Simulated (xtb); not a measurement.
# C3H4FO (SMILES C[C](F)C=O) at GFN0-xTB

What is the vertical doublet–quartet gap of C3H4FO at GFN0-xTB? 

The results are computed with xtb 6.7.1.

10 further runs of the same task are left out: 10 set aside as unsound or not needed.

**1. The system as given**

C3H4FO has 9 atoms, charge 0, and is taken as a doublet. As SMILES, `C[C](F)C=O`. The shape is that of a GFN2-xTB optimisation. This is one conformer, not always the lowest.

Bond lengths: C1–C2 1.474 Å, C2–F3 1.335 Å, C2–C4 1.419 Å, C4–O5 1.223 Å, C1–H6 1.085 Å, C1–H7 1.093 Å, C1–H8 1.093 Å, C4–H9 1.106 Å. Some angles: C1–C2–F3 115.1°, C1–C2–C4 126.6°, F3–C2–C4 118.4°, C2–C4–O5 125.8°, C2–C1–H6 110.7°, C2–C1–H7 110.2°, C2–C1–H8 110.2°, C2–C4–H9 112.9°, O5–C4–H9 121.3°, H6–C1–H7 109.6°.

**2. Energy and forces at GFN0-xTB**

geom.xyz reads:

```xyz
9

C     -0.19353000    -1.12839000    -0.19961000
C      0.39720000     0.22153000    -0.20751000
F      1.51191000     0.34684000    -0.93179000
C     -0.09931000     1.36550000     0.46874000
O      0.40500000     2.48015000     0.45564000
H     -1.09800000    -1.14796000     0.39907000
H      0.52367000    -1.85129000     0.19708000
H     -0.42162000    -1.44635000    -1.21978000
H     -1.02533000     1.15997000     1.03818000
```

Run with:

```sh
xtb geom.xyz --uhf 1 --gfn0 --json --grad > out.txt 2> xtb.err
```

The program printed:

```text
* xtb version 6.7.1
[...]
[WARNING] Please study the warnings concerning your input carefully
-1- prog_main_parseArguments: The use of '--gfn0' is discouraged, please use '--gfn 0' next time
########################################################################
[...]
          :  # basis functions                  28          :
[...]
          :  # electrons                        29          :
[...]
 Zeroth order Hamiltonian       ...        0 min,  0.000 sec ( 12.497%)
[...]
         ::                     SUMMARY                     ::
         :::::::::::::::::::::::::::::::::::::::::::::::::::::
         :: total energy             -15.629478433090 Eh    ::
         :: gradient norm              0.049071017709 Eh/a0 ::
         :: HOMO-LUMO gap              3.858772081481 eV    ::
         ::.................................................::
         :: H0 energy                -15.709662269761 Eh    ::
         :: repulsion energy           0.162987705235 Eh    ::
         :: electrostat energy        -0.055263849083 Eh    ::
         :: -> Gsolv                   0.000000000000 Eh    ::
         ::    -> Gsasa                0.000000000000 Eh    ::
         ::    -> Gshift               0.000000000000 Eh    ::
         :: dispersion energy         -0.001832820232 Eh    ::
         :: short-range corr.         -0.025707199250 Eh    ::
         :: add. restraining           0.000000000000 Eh    ::
         :: total charge              -0.000000000000 e     ::
         :::::::::::::::::::::::::::::::::::::::::::::::::::::
[...]
        15        1.0000           -0.3626586              -9.8684 (HOMO)
        16                         -0.2208513              -6.0097 (LUMO)
[...]
     #   Z          covCN         q      C6AA      α(0)
     1   6 C        3.754    -0.441    33.989     8.413
     2   6 C        2.743     0.214    24.801     8.128
     3   9 F        0.787    -0.203    11.316     3.875
     4   6 C        2.760     0.249    24.105     8.014
     5   8 O        0.857    -0.411    21.826     6.269
     6   1 H        0.925     0.155     1.356     1.821
     7   1 H        0.924     0.185     1.177     1.696
     8   1 H        0.924     0.186     1.174     1.694
     9   1 H        0.922     0.066     2.135     2.285
[...]
     #   Z sym  total        # sym  WBO       # sym  WBO       # sym  WBO
 ---------------------------------------------------------------------------
     1   6 C    3.979 --     2 C    1.043     6 H    0.979     8 H    0.956
                             7 H    0.955
     2   6 C    3.677 --     4 C    1.317     3 F    1.139     1 C    1.043
                             5 O    0.154
     3   9 F    1.294 --     2 C    1.139
     4   6 C    3.935 --     5 O    1.609     2 C    1.317     9 H    0.941
     5   8 O    1.883 --     4 C    1.609     2 C    0.154
     6   1 H    0.978 --     1 C    0.979
     7   1 H    0.990 --     1 C    0.955
     8   1 H    0.990 --     1 C    0.956
     9   1 H    0.992 --     4 C    0.941
 ---------------------------------------------------------------------------
[...]
          | TOTAL ENERGY              -15.629478433090 Eh   |
          | GRADIENT NORM               0.049071017709 Eh/α |
          | HOMO-LUMO GAP               3.858772081481 eV   |
           -------------------------------------------------
[...]
```

Standard error:

```text
normal termination of xtb
```

Wall time 0.026 s (1 thread of Intel Xeon Platinum 8488C (Sapphire Rapids), shared host).

**3. The quartet at the same level**

coord reads:

```
$coord
     -0.365718696899     -2.132348061766     -0.377208231737  c
      0.750599216701      0.418631028388     -0.392137068121  c
      2.857095825083      0.655432609065     -1.760827905665  f
     -0.187668701437      2.580421023176      0.885790223657  c
      0.765339080473      4.686804247991      0.861034811424  o
     -2.074919284839     -2.169330002025      0.754133004554  h
      0.989592879683     -3.498431077258      0.372427224641  h
     -0.796746328665     -2.733205380352     -2.305050132296  h
     -1.937592887363      2.192025612782      1.961875868064  h
$end
```

Run with:

```sh
xtb coord --gfn 0 --json --uhf 3 --grad > run.log
```

The program printed, shortened:

```text
* xtb version 6.7.1
[...]
          :  # basis functions                  28          :
[...]
          :  # electrons                        29          :
[...]
 Zeroth order Hamiltonian       ...        0 min,  0.000 sec ( 12.652%)
[...]
         ::                     SUMMARY                     ::
         :::::::::::::::::::::::::::::::::::::::::::::::::::::
         :: total energy             -15.445661521920 Eh    ::
         :: gradient norm              0.156608322169 Eh/a0 ::
         :: HOMO-LUMO gap              2.052443543879 eV    ::
         ::.................................................::
         :: H0 energy                -15.525845358587 Eh    ::
         :: repulsion energy           0.162987705231 Eh    ::
         :: electrostat energy        -0.055263849083 Eh    ::
         :: -> Gsolv                   0.000000000000 Eh    ::
         ::    -> Gsasa                0.000000000000 Eh    ::
         ::    -> Gshift               0.000000000000 Eh    ::
         :: dispersion energy         -0.001832820232 Eh    ::
         :: short-range corr.         -0.025707199250 Eh    ::
         :: add. restraining           0.000000000000 Eh    ::
         :: total charge               0.000000000000 e     ::
         :::::::::::::::::::::::::::::::::::::::::::::::::::::
[...]
        16        1.0000           -0.2208513              -6.0097 (HOMO)
        17                         -0.1454254              -3.9572 (LUMO)
[...]
          | TOTAL ENERGY              -15.445661521920 Eh   |
          | GRADIENT NORM               0.156608322169 Eh/α |
          | HOMO-LUMO GAP               2.052443543879 eV   |
           -------------------------------------------------
[...]
```

Standard error:

```text
normal termination of xtb
```

Wall time 0.026 s (1 thread of Intel Xeon Platinum 8488C (Sapphire Rapids), shared host).

**4. Results**

At GFN0-xTB:

```
                                        quantity         value
                           doublet: total energy  -15.62948 Eh
                          doublet: dipole moment        5.29 D
            doublet: HOMO energy (partly filled)      -9.87 eV
                            doublet: LUMO energy      -6.01 eV
                      doublet: dispersion energy  -4.81 kJ/mol
               doublet: largest force on an atom    1.500 eV/Å
         doublet: mean polarisability (D4 model)    42.2 bohr³
                           quartet: total energy  -15.44566 Eh
                          quartet: dipole moment        1.44 D
            quartet: HOMO energy (partly filled)      -6.01 eV
                            quartet: LUMO energy      -3.96 eV
                      quartet: dispersion energy  -4.81 kJ/mol
               quartet: largest force on an atom    5.135 eV/Å
         quartet: mean polarisability (D4 model)    42.2 bohr³
vertical energy of the quartet above the doublet      5.002 eV
```

The method runs without spin polarisation, so open shells lack the exchange term that lowers high spin: such gaps come out too high and can have the wrong sign. The largest force (doublet) is 1.50 eV/Å: the shape isn't a stationary point for this species at this level. At this shape the quartet lies 5.00 eV (115 kcal/mol) above the doublet.
